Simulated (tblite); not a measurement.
**C3H3ClS (SMILES CC(Cl)=C=S) at GFN1-xTB**

What is the vertical ionisation energy of C3H3ClS at GFN1-xTB? Input form: a Python script.

The results are computed with tblite 0.8.0.

4 further runs of the same task are left out: 1 that didn't finish, 3 set aside as unsound or not needed.

## 1. The molecule

C3H3ClS: 8 atoms, total charge 0, spin state singlet. As SMILES, `CC(Cl)=C=S`. Geometry: relaxed at GFN2-xTB.

Bond lengths: C1–C2 1.499 Å, C2–Cl3 1.756 Å, C2–C4 1.302 Å, C4–S5 1.558 Å, C1–H6 1.089 Å, C1–H7 1.085 Å, C1–H8 1.089 Å. Angles: C1–C2–Cl3 116.9°, C1–C2–C4 126.4°, Cl3–C2–C4 116.7°, C2–C4–S5 179.4°, C2–C1–H6 110.5°, C2–C1–H7 109.4°, C2–C1–H8 110.5°, H6–C1–H7 108.9°, H6–C1–H8 108.4°, H7–C1–H8 109.0°.

## 2. Energy and gradient at GFN1-xTB

Input file calc.py:

```python
"""GFN1-xTB energy and gradient"""
import json
import numpy as np
from tblite.interface import Calculator
from tblite.interface import symbols_to_numbers

geometry = """
C     -0.564250    -0.690280     0.539610
C      0.493860     0.116760    -0.150120
Cl     2.149010    -0.451470    -0.004360
C      0.307080     1.203570    -0.842220
S      0.096830     2.500070    -1.680330
H     -1.069020    -0.091580     1.296550
H     -0.106420    -1.550160     1.017970
H     -1.307100    -1.036900    -0.177090
"""
lines = [l.split() for l in geometry.strip().splitlines()]
symbols = [l[0] for l in lines]
numbers = np.array(symbols_to_numbers(symbols))
positions = np.array([l[1:4] for l in lines], float) / 0.5291772

tb = Calculator("GFN1-xTB", numbers, positions, charge=0, uhf=0)
result = tb.singlepoint()

print(f"total energy: {result.get('energy') * 2625.4996:.8f} kJ/mol")
eps = np.atleast_2d(result.get("orbital-energies")) * 27.211386
occ = np.atleast_2d(result.get("orbital-occupations"))
filled = occ.sum(axis=0) if eps.shape[0] == 1 else occ[0]
homo = np.nonzero(filled > 0.5)[0].max()
print(f"HOMO {eps[0, homo]:.4f} eV")
if homo + 1 < eps.shape[1]:
    print(f"LUMO {eps[0, homo + 1]:.4f} eV, gap {eps[0, homo + 1] - eps[0, homo]:.4f} eV")
mu = result.get("dipole") * 2.541746
print(f"|mu|: {np.linalg.norm(mu):.4f} D, components " + " ".join(f"{c:.4f}" for c in mu))
q = result.get("charges")
g = result.get("gradient")
print("atom     charge      dE/dx        dE/dy        dE/dz   (Eh/bohr)")
for i, s in enumerate(symbols):
    print(f"{s:<2}{i + 1:<3} {q[i]:9.4f} {g[i, 0]:12.7f} {g[i, 1]:12.7f} {g[i, 2]:12.7f}")
print(f"gradient norm {np.linalg.norm(g):.6f} Eh/bohr")
out = {k: np.asarray(result.get(k)).tolist() for k in ("energy", "gradient", "charges", "dipole", "orbital-energies", "orbital-occupations")}
out.update(symbols=symbols, positions=(positions * 0.529177210903).tolist())
json.dump(out, open("results.json", "w"))
```

On the command line:

```console
$ python calc.py
```

Log:

```text
------------------------------------------------------------
  cycle        total energy    energy error   density error
------------------------------------------------------------
      1     -15.78187390489  -1.5951075E+01   5.3909840E-01
      2     -15.77037065379   1.1503251E-02   3.9686930E-01
      3     -15.76452575657   5.8448972E-03   2.3296071E-01
      4     -15.83360377635  -6.9078020E-02   1.7136913E-02
      5     -15.83380087058  -1.9709424E-04   7.3439474E-03
      6     -15.83387740420  -7.6533619E-05   6.4848716E-04
      7     -15.83387631513   1.0890722E-06   1.1858142E-03
      8     -15.83387827819  -1.9630578E-06   1.2439341E-04
      9     -15.83387825950   1.8683956E-08   1.4879444E-04
     10     -15.83387829115  -3.1643399E-08   4.9024916E-06
------------------------------------------------------------

 total:                                   0.004 sec
total energy: -41571.84111985 kJ/mol
HOMO -10.6519 eV
LUMO -8.8350 eV, gap 1.8169 eV
|mu|: 1.6311 D, components -1.4906 -0.4312 0.5026
atom     charge      dE/dx        dE/dy        dE/dz   (Eh/bohr)
C 1     -0.0739    0.0009296   -0.0001632   -0.0001110
C 2      0.0291   -0.0098010    0.0041548   -0.0015356
Cl3     -0.1088    0.0038094   -0.0005731   -0.0001769
C 4      0.1084    0.0022406   -0.0027805    0.0017873
S 5     -0.0889    0.0004797   -0.0026668    0.0016111
H 6      0.0435    0.0009979   -0.0006026   -0.0015437
H 7      0.0471   -0.0001387    0.0016421   -0.0009718
H 8      0.0434    0.0014823    0.0009892    0.0009405
gradient norm 0.012992 Eh/bohr
```

Run time: 0.12 s. Hardware: 1 thread of Arm Neoverse V2, shared host.

## 3. The doublet cation: energy and one-electron properties at GFN1-xTB

Input file geom.xyz:

```xyz
8

C     -0.564250    -0.690280     0.539610
C      0.493860     0.116760    -0.150120
Cl     2.149010    -0.451470    -0.004360
C      0.307080     1.203570    -0.842220
S      0.096830     2.500070    -1.680330
H     -1.069020    -0.091580     1.296550
H     -0.106420    -1.550160     1.017970
H     -1.307100    -1.036900    -0.177090
```

Input file script.py:

```python
import json
import numpy as np
from tblite.interface import Calculator
from tblite.interface import symbols_to_numbers

symbols = list(map(str, np.loadtxt("geom.xyz", skiprows=2, usecols=0, dtype=str, ndmin=1)))
numbers = np.array(symbols_to_numbers(symbols))
positions = np.loadtxt("geom.xyz", skiprows=2, usecols=(1, 2, 3), ndmin=2) / 0.5291772

def energy(solvent=None):
    xtb = Calculator("GFN1-xTB", numbers, positions, charge=1, uhf=1)
    xtb.set("verbosity", 0)
    if solvent:
        xtb.add("alpb-solvation", solvent)
    return xtb.singlepoint()

wfn = energy()
solvents = ["furane", "toluene", "octanol", "cs2"]
runs = [energy(s) for s in solvents]
print(f"gas phase: E = {wfn.get('energy'):.8f} Eh, dipole {np.linalg.norm(wfn.get('dipole')) * 2.541746:.3f} D")
print("solvent          dG(solv)/kcal/mol   dipole/D")
for s, x in zip(solvents, runs):
    print(f"{s:<14} {(x.get('energy') - wfn.get('energy')) * 627.5095:12.4f} {np.linalg.norm(x.get('dipole')) * 2.541746:12.3f}")
out = {k: np.asarray(wfn.get(k)).tolist() for k in ("energy", "gradient", "charges", "dipole", "orbital-energies", "orbital-occupations")}
out.update(symbols=symbols, positions=(positions * 0.529177210903).tolist(), state_energies=[float(x.get("energy")) for x in runs], state_dipoles=[float(np.linalg.norm(x.get("dipole"))) for x in runs])
json.dump(out, open("results.json", "w"))
```

On the command line:

```console
$ python script.py
```

Log:

```text
gas phase: E = -15.32347358 Eh, dipole 3.522 D
solvent          dG(solv)/kcal/mol   dipole/D
furane             -42.1067        3.318
toluene            -36.4665        3.313
octanol            -45.7463        3.183
cs2                -37.2262        3.483
```

It took 0.14 s on 1 thread of Arm Neoverse V2, shared host.

Atomic charges (e):

| atom | Mulliken |
| --- | --- |
| C1 | -0.072 |
| C2 | +0.120 |
| Cl3 | +0.260 |
| C4 | +0.217 |
| S5 | +0.159 |
| H6 | +0.112 |
| H7 | +0.093 |
| H8 | +0.111 |

## 4. Summary of results

At GFN1-xTB:

```
                                             quantity         value
                        singlet C3H3ClS: total energy  -15.83388 Eh
                       singlet C3H3ClS: dipole moment        1.63 D
                         singlet C3H3ClS: HOMO energy     -10.65 eV
                         singlet C3H3ClS: LUMO energy      -8.83 eV
                       singlet C3H3ClS: HOMO–LUMO gap       1.82 eV
            singlet C3H3ClS: largest force on an atom    0.553 eV/Å
                         doublet cation: total energy  -15.32347 Eh
doublet cation: HOMO energy (as the program lists it)     -17.11 eV
doublet cation: LUMO energy (as the program lists it)     -15.45 eV
             doublet cation: largest force on an atom    3.290 eV/Å
   vertical ionisation energy (to the doublet cation)     13.889 eV
```

The vertical ionisation energy comes to 13.89 eV (320 kcal/mol). The largest force (singlet C3H3ClS) is 0.55 eV/Å: the shape isn't a stationary point for this species at this level. xTB total energies overstate such differences by several eV unless an empirical shift is taken off; none is applied here. Mulliken charges (doublet cation) run from -0.07 on C1 to +0.26 on Cl3.
